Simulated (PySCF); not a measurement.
**CH₂Cl₂: NMR shifts at several levels of theory**

Computed with PySCF 2.14.0, with density-fitted response routines of our own, on a single molecule in the gas phase. Atoms are numbered from 0 throughout.

### Step 1. Starting geometry

5 atoms, charge 0, multiplicity 1; geometry from: MMFF94s. The atoms were then displaced at random by about 0.03 Å, so the start is not that level's minimum.

Bonds of the start (Å): Cl0–C1 1.67, C1–Cl2 1.74, C1–H3 1.08, C1–H4 1.12.

### Step 2. Relaxing the molecule at PBE0-D3(BJ)/def2-SVP

What the job is given:

```
{"job": {"xc": "PBE0", "basis": "def2-SVP", "d3": "d3bj", "grid": 1, "shake": 0.03, "kind": "geom"}, "charge": 0, "multiplicity": 1}
Cl    -1.384130     0.794230    -0.029190
C     -0.019150    -0.161330     0.002050
Cl     1.409100     0.821350    -0.082170
H      0.093760    -0.717610     0.926140
H     -0.024730    -0.847110    -0.878950
```

Started as:

```console
> OMP_NUM_THREADS=1 python probes_run.py task.json out
```

The driver reads the jobs from task.json and runs them one after another.

**Question.** How long does this first job take on 1 thread of Arm Neoverse V2, shared host?

About 5.2 s.
